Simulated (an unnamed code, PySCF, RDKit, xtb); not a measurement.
# C3H5O−: a search for the lowest isomer, part 2 of 2

Given the formula C3H5O− (charge -1) and nothing else, which arrangement of the atoms is the most stable in the gas at 298.15 K, and what are its properties?

xtb, the unnamed code and PySCF; isolated molecules. Earlier steps stand in the parts before.

### Step 11. c956a at CCSD(T)/def2-SVPD

input.yaml

```yaml
crystal:
  periodic: [false, false, false]
  atoms:
    - {symbol: C, position_ang: [-0.015004, 1.566898, 2.309329]}
    - {symbol: C, position_ang: [-0.745243, 1.067055, 1.102293]}
    - {symbol: C, position_ang: [-2.082705, 0.719748, 1.128839]}
    - {symbol: O, position_ang: [-2.906683, 0.746624, 2.092981]}
    - {symbol: H, position_ang: [-0.720070, 1.596129, 3.155020]}
    - {symbol: H, position_ang: [0.839416, 0.926986, 2.616830]}
    - {symbol: H, position_ang: [0.400511, 2.590579, 2.193304]}
    - {symbol: H, position_ang: [-0.209518, 0.967176, 0.150830]}
    - {symbol: H, position_ang: [-2.464975, 0.364045, 0.127134]}
basis:
  gaussian:
    orbitals: def2-SVPD
total_charge: -1
correlation:
  method: ccsd_t
  frozen_orbitals: {C: 1, H: 0, O: 1}
```

The run is started by

```sh
$ dft run input.yaml --threads 2 --pin off --max-ram 4350MiB --events-out events.jsonl --progress --plain --runs-dir runs
```

Log (excerpt; [...] marks lines left out):

```text
Warning: RAYON_NUM_THREADS=2 ignored (pool sized by the plan → 2); use --threads N
Functional definition: HF
  name "HF"
[...]
1223 factors; integrals over basis functions are off by at most 1.0e-3 eV
[...]
mean field -5202.99415452 eV, -191.2065084626 hartree, gradient 1.3e-6 eV, S^2 0.000000; 0 other end points of the search recorded, 0 dependent functions left out
4 core orbitals not correlated: weight in the atoms' cores, before any rotation towards them, 1.000 or more for the frozen orbitals, at most 0.000 for the correlated occupied ones
reference -5202.99415452 eV, -191.2065084626 hartree; 12, 12 occupied and 107, 107 virtual orbitals, 1223 factors
second order -17.49523850 eV of doubles, -0.00000000 eV of singles
cycle   1  -17.67466771 eV  change   -1.8e-1 eV  update   1.2e-1
[...]
cycle  12  -18.31157510 eV  change   -9.0e-7 eV  update   7.0e-6
perturbative correction -0.72312382 eV, -0.0265743103 hartree
Total energy: -5222.02885344 eV, -191.9060207457 hartree
```

Run time: 4.2 s. Hardware: 2 threads of AMD EPYC 9R45 (Zen 5), shared host; peak memory 0.75 GiB.

### Step 12. Free energies and the winner

Energies in kcal/mol from c892a; G adds the thermal terms to the CCSD(T)/def2-SVPD + MP2/def2-TZVPPD - MP2/def2-SVPD energy. The columns left of the relaxed level are at the tight-binding geometries.

| label | SMILES | spin | GFN2-xTB | HF/STO-3G | r2SCAN-D4/def2-SVPD | PBE0-D3(BJ)/def2-SVPD | HF/def2-SVPD | MP2/def2-SVPD | CCSD(T)/def2-SVPD + MP2/def2-TZVPPD - MP2/def2-SVPD | G | share at equilibrium | T1 |
| --- | --- | --- | --- | --- | --- | --- | --- | --- | --- | --- | --- | --- |
| c892a | C=C(C)[O-] | singlet | 0.0 | 0.0 | 0.0 | 0.0 | 0.0 | 0.0 | 0.0 | 0.0 | 99.7 % | 0.017 |
| c956a | C/C=C\[O-] | singlet | 0.8 | -0.3 | 2.6 | 2.3 | 3.9 | 3.0 | 4.0 | 3.6 | 0.2 % | 0.017 |
| c102a | C/C=C/[O-] | singlet | 0.3 | -0.2 | 3.8 | 3.4 | 5.3 | 4.6 | 5.5 | 5.3 | < 0.1 % | 0.017 |

Lowest found: c892a, `C=C(C)[O-]`, a singlet of point group Cs. Bond lengths: C1–C2 1.385 Å, C2–C3 1.535 Å, C2–O4 1.270 Å, C1–H5 1.093 Å, C1–H6 1.094 Å, C3–H7 1.103 Å, C3–H8 1.102 Å, C3–H9 1.103 Å. Some angles: C1–C2–C3 116.9°, C1–C2–O4 127.8°, C3–C2–O4 115.3°, C2–C1–H5 121.4°, C2–C1–H6 120.2°, C2–C3–H7 109.1°, C2–C3–H8 113.5°, C2–C3–H9 109.1°, H5–C1–H6 118.4°, H7–C3–H8 109.0°.

```xyz
9

C     0.3062    0.9703    0.9487
C    -0.6090    0.7006    1.9522
C    -1.8642    1.5833    2.0020
O    -0.5400   -0.1964    2.8481
H     0.1408    1.7747    0.2270
H     1.2198    0.3751    0.8626
H    -1.9180    2.0796    2.9854
H    -1.8936    2.3494    1.2105
H    -2.7590    0.9441    1.9179
```

### Step 13. Density, orbitals and dipole (PBE0/def2-TZVPD)

input.yaml

```yaml
basis:
  gaussian:
    orbitals: def2-TZVPD
crystal:
  periodic: [false, false, false]
  atoms:
    - {symbol: C, position_ang: [0.306222, 0.970348, 0.948654]}
    - {symbol: C, position_ang: [-0.609047, 0.700555, 1.952232]}
    - {symbol: C, position_ang: [-1.864169, 1.583269, 2.002035]}
    - {symbol: O, position_ang: [-0.540025, -0.196392, 2.848107]}
    - {symbol: H, position_ang: [0.140791, 1.774651, 0.227033]}
    - {symbol: H, position_ang: [1.219810, 0.375128, 0.862648]}
    - {symbol: H, position_ang: [-1.918045, 2.079628, 2.985441]}
    - {symbol: H, position_ang: [-1.893609, 2.349406, 1.210477]}
    - {symbol: H, position_ang: [-2.758979, 0.944088, 1.917856]}
total_charge: -1
hamiltonian:
  xc: {name: PBE0}
output:
  forces: true
  orbitals: {seedname: orbitals}
```

The run is started by

```sh
$ dft run input.yaml --threads 2 --pin off --max-ram 4350MiB --events-out events.jsonl --progress --plain --runs-dir runs
```

Log (excerpt; [...] marks lines left out):

```text
Warning: RAYON_NUM_THREADS=2 ignored (pool sized by the plan → 2); use --threads N
[... 2 set-up lines as earlier in the session ...]
[...]
961 factors; their error is unknown
[...]
mean field -5235.54663200 eV, -192.4027899452 hartree, gradient 1.7e-5 eV, S^2 0.000000; 0 other end points of the search recorded, 0 dependent functions left out
[...]
reference -5235.54667062 eV, -192.4027913642 hartree; 16, 16 occupied and 180, 180 virtual orbitals, 961 factors
Total energy: -5235.54667062 eV, -192.4027913642 hartree
Atom 0 at     0.306222     0.970348     0.948654 Å, force    -0.033106     0.015308     0.009767 eV/Å
Atom 1 at    -0.609047     0.700555     1.952232 Å, force     0.161922    -0.097199    -0.023830 eV/Å
Atom 2 at    -1.864169     1.583269     2.002035 Å, force    -0.124534     0.084287     0.009131 eV/Å
Atom 3 at    -0.540025    -0.196392     2.848107 Å, force    -0.024195     0.181978    -0.173851 eV/Å
Atom 4 at     0.140791     1.774651     0.227033 Å, force     0.036664    -0.198346     0.180504 eV/Å
Atom 5 at     1.219810     0.375128     0.862648 Å, force    -0.208833     0.138355     0.017549 eV/Å
Atom 6 at    -1.918045     2.079628     2.985441 Å, force     0.010792    -0.095375    -0.194541 eV/Å
Atom 7 at    -1.893609     2.349406     1.210477 Å, force     0.005815    -0.155899     0.161416 eV/Å
Atom 8 at    -2.758979     0.944088     1.917856 Å, force     0.175475     0.126890     0.013855 eV/Å
Dipole moment:    -0.404484     0.481440    -0.192406 e Å
```

It took 1.3 s on 2 threads of AMD EPYC 9R45 (Zen 5), shared host.

### Step 14. Frequencies after a tight-binding relaxation (GFN2-xTB)

start.xyz

```xyz
9
c892a
C      0.306222     0.970348     0.948654
C     -0.609047     0.700555     1.952232
C     -1.864169     1.583269     2.002035
O     -0.540025    -0.196392     2.848107
H      0.140791     1.774651     0.227033
H      1.219810     0.375128     0.862648
H     -1.918045     2.079628     2.985441
H     -1.893609     2.349406     1.210477
H     -2.758979     0.944088     1.917856
```

The run is started by

```sh
$ xtb start.xyz --gfn 2 --ohess tight --chrg -1
```

Log (excerpt; [...] marks lines left out):

```text
* xtb version 6.7.1
[...]
          :  # basis functions                  21          :
[...]
          :  # electrons                        24          :
[...]
          :  Hamiltonian                  GFN2-xTB          :
[...]
          :  net charge                         -1          :
          :  unpaired electrons                  0          :
[...]
   *** convergence criteria satisfied after 11 iterations ***
[...]
   *** GEOMETRY OPTIMIZATION CONVERGED AFTER 6 ITERATIONS ***
[...]
   *** convergence criteria satisfied after 3 iterations ***
[...]
         ::                     SUMMARY                     ::
         :::::::::::::::::::::::::::::::::::::::::::::::::::::
         :: total energy             -13.190440525709 Eh    ::
         :: gradient norm              0.000373583302 Eh/a0 ::
         :: HOMO-LUMO gap              4.759656230029 eV    ::
         ::.................................................::
         :: SCC energy               -13.352084725476 Eh    ::
         :: -> isotropic ES            0.177314457043 Eh    ::
         :: -> anisotropic ES          0.013629494493 Eh    ::
         :: -> anisotropic XC          0.002740265118 Eh    ::
         :: -> dispersion             -0.004701033259 Eh    ::
         :: repulsion energy           0.161644199767 Eh    ::
         :: add. restraining           0.000000000000 Eh    ::
         :: total charge              -1.000000000000 e     ::
         :::::::::::::::::::::::::::::::::::::::::::::::::::::
[...]
        12        2.0000           -0.1000128              -2.7215 (HOMO)
        13                          0.0749013               2.0382 (LUMO)
[...]
molecular dipole:
                 x           y           z       tot (Debye)
 q only:        0.712      -0.712      -3.993
   full:        0.578      -0.438      -4.179      10.780
molecular quadrupole (traceless):
[...]
          | TOTAL ENERGY              -13.190440525709 Eh   |
          | TOTAL ENTHALPY            -13.115696359094 Eh   |
          | TOTAL FREE ENERGY         -13.148876918135 Eh   |
          | GRADIENT NORM               0.000373615445 Eh/α |
[...]
```

### Step 15. Electronic excitations (TD-CAM-B3LYP/def2-SVPD)

An in-house driver calls PySCF's response routines at TD-CAM-B3LYP/def2-SVPD; it has no typed input.

Log:

```text
coarse grid: 7448 points
cycle   1  E = -192.1126917694  dE =  3.768e-01  |g| = 8.652e-01  |ddm| = 3.880e+00
cycle   2  E = -191.7178145371  dE =  3.949e-01  |g| = 1.638e+00  |ddm| = 1.037e+01
cycle   3  E = -192.2802939985  dE = -5.625e-01  |g| = 1.684e-01  |ddm| = 9.822e+00
cycle   4  E = -192.2861030948  dE = -5.809e-03  |g| = 7.723e-02  |ddm| = 3.208e-01
cycle   5  E = -192.2876117988  dE = -1.509e-03  |g| = 1.058e-02  |ddm| = 1.819e-01
cycle   6  E = -192.2876452012  dE = -3.340e-05  |g| = 5.453e-03  |ddm| = 4.588e-02
cycle   7  E = -192.2876553877  dE = -1.019e-05  |g| = 1.036e-03  |ddm| = 2.692e-02
cycle   8  E = -192.2876561986  dE = -8.109e-07  |g| = 3.817e-04  |ddm| = 1.018e-02
final grid: 71696 points
cycle   9  E = -192.3304361027  dE = -1.637e-05  |g| = 2.305e-03  |ddm| = 4.209e-02
cycle  10  E = -192.3304358209  dE =  2.818e-07  |g| = 2.719e-03  |ddm| = 7.883e-03
cycle  11  E = -192.3304374139  dE = -1.593e-06  |g| = 5.808e-04  |ddm| = 3.044e-03
cycle  12  E = -192.3304374770  dE = -6.311e-08  |g| = 1.020e-04  |ddm| = 7.487e-04
cycle  13  E = -192.3304374808  dE = -3.749e-09  |g| = 1.170e-05  |ddm| = 4.298e-04
cycle  14  E = -192.3304374809  dE = -6.958e-11  |g| = 7.190e-06  |ddm| = 6.475e-05
converged SCF energy = -192.3304374809

Static polarisability (au): isotropic 56.704, principal 43.304 56.859 69.950

Singlet excitations
state   eV       nm        f      main configurations
  1   3.7601    329.7   0.01150   H->L 0.88, H->L+1 0.10
  2   4.5880    270.2   0.01802   H->L+1 0.88, H->L 0.09
  3   5.0018    247.9   0.05494   H-1->L 0.92
  4   5.2513    236.1   0.18353   H->L+3 0.93
  5   5.3133    233.3   0.00024   H->L+2 0.89
  6   5.5434    223.7   0.00012   H-1->L+3 0.79, H-1->L+7 0.17
  7   5.7031    217.4   0.00000   H->L+4 0.82, H->L+5 0.09
  8   6.0548    204.8   0.00245   H-1->L+1 0.73, H-1->L+2 0.14

Triplet excitations (Tamm-Dancoff, eV): 3.6512 3.9388 4.5370
```

The roots found:

| excited state | energy (eV) | strength |
| --- | --- | --- |
| 1 | 3.760 | 0.0115 |
| 2 | 4.588 | 0.0180 |
| 3 | 5.002 | 0.0549 |
| 4 | 5.251 | 0.1835 |
| 5 | 5.313 | 0.0002 |
| 6 | 5.543 | 0.0001 |
| 7 | 5.703 | 0.0000 |
| 8 | 6.055 | 0.0024 |

### Step 16. NMR shieldings (GIAO PBE0/pcSseg-1)

An in-house driver calls PySCF's response routines at GIAO PBE0/pcSseg-1; it has no typed input.

Log:

```text
coarse grid: 7448 points
cycle   1  E = -192.0868839164  dE =  3.733e-01  |g| = 8.901e-01  |ddm| = 2.554e+00
cycle   2  E = -191.3182262070  dE =  7.687e-01  |g| = 2.020e+00  |ddm| = 7.360e+00
cycle   3  E = -192.2381922024  dE = -9.200e-01  |g| = 3.186e-01  |ddm| = 6.835e+00
cycle   4  E = -192.2598410870  dE = -2.165e-02  |g| = 1.384e-01  |ddm| = 4.354e-01
cycle   5  E = -192.2643251321  dE = -4.484e-03  |g| = 2.941e-02  |ddm| = 1.353e-01
cycle   6  E = -192.2645061650  dE = -1.810e-04  |g| = 1.214e-02  |ddm| = 3.294e-02
cycle   7  E = -192.2645449788  dE = -3.881e-05  |g| = 1.652e-03  |ddm| = 1.678e-02
cycle   8  E = -192.2645455129  dE = -5.342e-07  |g| = 6.491e-04  |ddm| = 2.658e-03
final grid: 71696 points
cycle   9  E = -192.2992991297  dE = -4.739e-06  |g| = 1.017e-02  |ddm| = 1.669e-02
cycle  10  E = -192.2992445247  dE =  5.461e-05  |g| = 1.947e-02  |ddm| = 2.555e-02
cycle  11  E = -192.2993190458  dE = -7.452e-05  |g| = 1.614e-03  |ddm| = 1.969e-02
cycle  12  E = -192.2993196579  dE = -6.121e-07  |g| = 2.096e-04  |ddm| = 1.865e-03
cycle  13  E = -192.2993196643  dE = -6.381e-09  |g| = 1.099e-04  |ddm| = 2.360e-04
cycle  14  E = -192.2993196674  dE = -3.038e-09  |g| = 1.808e-05  |ddm| = 1.085e-04
cycle  15  E = -192.2993196674  dE = -9.368e-11  |g| = 2.551e-06  |ddm| = 3.006e-05
converged SCF energy = -192.2993196674

GIAO shielding tensors (ppm)
atom      isotropic    diamagn.    paramagn.     s11        s22        s33       span
  0 C      132.301     257.485    -125.184     61.465    137.149    198.290    136.826
  1 C       11.171     242.607    -231.436   -102.777     35.531    100.758    203.535
  2 C      156.480     249.739     -93.258    131.632    151.784    186.025     54.392
  3 O        1.262     403.532    -402.270   -224.174   -102.466    330.427    554.601
  4 H       29.130      34.313      -5.182     26.771     27.239     33.381      6.609
  5 H       29.347      33.926      -4.579     26.051     27.419     34.570      8.519
  6 H       30.293      28.157       2.137     28.341     28.569     33.970      5.630
  7 H       30.101      30.956      -0.854     26.219     30.303     33.781      7.562
  8 H       30.300      30.329      -0.028     28.353     28.569     33.977      5.624
```

Isotropic shieldings (absolute, not shifts):

| atoms | shielding (ppm) |
| --- | --- |
| C1 | 132.3 |
| C2 | 11.2 |
| C3 | 156.5 |
| O4 | 1.3 |
| H5 | 29.13 |
| H6 | 29.35 |
| H7 | 30.29 |
| H8 | 30.10 |
| H9 | 30.30 |

### Step 17. One electron fewer at the same geometry (PBE0/def2-TZVPD)

input.yaml, as its differences from that of step 13:

```diff
@@ -1,4 +1 @@
-basis:
-  gaussian:
-    orbitals: def2-TZVPD
 crystal:
@@ -15,7 +12,5 @@
     - {symbol: H, position_ang: [-2.758979, 0.944088, 1.917856]}
-total_charge: -1
-hamiltonian:
-  xc: {name: PBE0}
-output:
-  forces: true
-  orbitals: {seedname: orbitals}
+basis:
+  gaussian: {orbitals: def2-TZVPD}
+magnetization: {spin_polarized: true, initial_magnetization: 1}
+hamiltonian: {xc: {name: PBE0}}
```

The run is started by

```sh
$ dft run input.yaml --threads 2 --pin off --max-ram 4350MiB --events-out events.jsonl --progress --plain --runs-dir runs
```

Log:

```text
Warning: RAYON_NUM_THREADS=2 ignored (pool sized by the plan → 2); use --threads N
[... 2 set-up lines as earlier in the session ...]
  parameter a = 0.25
  parameter kappa = 0.804
  parameter beta = 0.06672455060314922
  exchange = (1 - a)*pbe_x(kappa = kappa, mu = beta*pi^2/3) + a*exact_x
  correlation = pbe_c(beta = beta)
961 factors; their error is unknown
mean field evaluation 1: about -5227.4757 eV, gradient 3.8e1 eV
mean field evaluation 2: about -5223.6724 eV, gradient 4.9e1 eV
mean field evaluation 4: about -5233.7693 eV, gradient 2.7e0 eV
mean field evaluation 8: about -5233.8096 eV, gradient 1.8e-1 eV
mean field evaluation 16: about -5233.8027 eV, gradient 4.6e-3 eV
mean field -5233.80271893 eV, -192.3387023216 hartree, gradient 2.3e-5 eV, S^2 0.777710; 2 other end points of the search recorded, 0 dependent functions left out
reference -5233.80275590 eV, -192.3387036803 hartree; 16, 15 occupied and 180, 181 virtual orbitals, 961 factors
Total energy: -5233.80275590 eV, -192.3387036803 hartree
```

Wall time 2.1 s (2 threads of AMD EPYC 9R45 (Zen 5), shared host).

Difference from the parent: 1.74 eV.

### Step 18. The triplet at the same geometry (PBE0/def2-TZVPD)

input.yaml, as its differences from that of step 17:

```diff
@@ -14,3 +14,4 @@
   gaussian: {orbitals: def2-TZVPD}
-magnetization: {spin_polarized: true, initial_magnetization: 1}
-hamiltonian: {xc: {name: PBE0}}
+total_charge: -1
+magnetization: {spin_polarized: true, initial_magnetization: 2}
+hamiltonian: {xc: pbe0}
```

The run is started by

```sh
$ dft run input.yaml --threads 2 --pin off --max-ram 4350MiB --events-out events.jsonl --progress --plain --runs-dir runs
```

Log (excerpt; [...] marks lines left out):

```text
Warning: RAYON_NUM_THREADS=2 ignored (pool sized by the plan → 2); use --threads N
[... 2 set-up lines as earlier in the session ...]
[...]
961 factors; their error is unknown
[...]
a density is far from that of the atoms, so the factors are made again for it
1374 factors; integrals over basis functions are off by at most 8.1e-4 eV
mean field -5232.64089101 eV, -192.2960059331 hartree, gradient 3.1e-5 eV, S^2 2.022210; 0 other end points of the search recorded, 0 dependent functions left out
reference -5232.64092315 eV, -192.2960071143 hartree; 17, 15 occupied and 179, 181 virtual orbitals, 1374 factors
Total energy: -5232.64092315 eV, -192.2960071143 hartree
```

Wall time 6.6 s (2 threads of AMD EPYC 9R45 (Zen 5), shared host); peak memory 0.63 GiB.

It lies 2.91 eV above the singlet.

### Step 19. Stability of the closed-shell solution (PBE0/def2-SVP)

input.xyz

```xyz
9
C3H5O
C      0.306222     0.970348     0.948654
C     -0.609047     0.700555     1.952232
C     -1.864169     1.583269     2.002035
O     -0.540025    -0.196392     2.848107
H      0.140791     1.774651     0.227033
H      1.219810     0.375128     0.862648
H     -1.918045     2.079628     2.985441
H     -1.893609     2.349406     1.210477
H     -2.758979     0.944088     1.917856
```

input.py

```python
# C=C(C)[O-]
from pyscf import gto, dft

system = gto.M(
    atom='input.xyz',
    basis='def2-svp',
    verbose=3,
    max_memory=3100,
    charge=-1,
)

myscf = dft.RKS(system)
myscf.xc = 'pbe0'
myscf = myscf.density_fit(auxbasis='def2-universal-jkfit')
myscf.grids.level = 3
myscf.max_cycle = 100
myscf.kernel()
if not myscf.converged:
    myscf = myscf.newton().run(myscf.mo_coeff, myscf.mo_occ)

etot = myscf.e_tot
print('E = %.10f Eh' % etot)
mo_i, mo_e, stable_i, stable_e = myscf.stability(internal=True, external=True, return_status=True)
print('stable: internal', stable_i, 'external', stable_e)
```

The run is started by

```sh
$ OMP_NUM_THREADS=2 python input.py
```

Log:

```text
converged SCF energy = -192.168664577396
E = -192.1686645774 Eh
<class 'pyscf.df.df_jk.DFRKS'> wavefunction is stable in the internal stability analysis
<class 'pyscf.df.df_jk.DFRKS'> wavefunction is stable in the real -> complex stability analysis
<class 'pyscf.df.df_jk.DFRKS'> wavefunction is stable in the RHF/RKS -> UHF/UKS stability analysis
stable: internal True external True
```

### Step 20. What came out

This closing draws on all 2 parts.

| quantity | value |
| --- | --- |
| lowest structure found | C=C(C)[O-], singlet, Cs |
| next finalist | C/C=C\[O-], singlet, 3.6 kcal/mol higher in G |
| share at equilibrium, among the finalists | 99.7 % |
| funnel | 40 starts, 33 minima at GFN2-xTB, 6 screening runs, 3 relaxed, 3 ranked |
| harmonic wavenumbers, lowest and highest (PBE0-D3(BJ)/def2-SVPD) | 170 and 3215 cm⁻¹ |
| rotational constants, same geometry | 0.3486, 0.3153, 0.1709 cm⁻¹ |
| HOMO energy (PBE0/def2-TZVPD) | 0.23 eV |
| LUMO energy (PBE0/def2-TZVPD) | 4.18 eV |
| HOMO–LUMO gap (to an unbound level, set by the basis) (PBE0/def2-TZVPD) | 3.96 eV |
| lowest excitation (TD-CAM-B3LYP/def2-SVPD) | 3.76 eV (f = 0.011) |
| strongest of the states computed, same level | 5.25 eV (f = 0.184) |
| lowest triplet excitation, same level, Tamm-Dancoff | 3.65 eV |
| vertical detachment energy | 1.74 eV |
| vertical triplet less singlet | +2.91 eV |

**Reading.** `C=C(C)[O-]` comes out lowest. Among the finalists first place is clear (3.6 kcal/mol); structures outside the list aren't covered. GFN2-xTB, r2SCAN-D4/def2-SVPD, PBE0-D3(BJ)/def2-SVPD, HF/def2-SVPD and MP2/def2-SVPD already put its bonding pattern lowest among the structures in one piece; HF/STO-3G favours the singlet C/C=C\[O-]. In an anion, excitations above the detachment energy lie in the continuum and hang on the basis, so they needn't be bound states. The search is not exhaustive (a finite list of starts, one conformer a finalist), so a lower isomer can't be ruled out. Patterns outside the rules of the enumeration were met only by chance.
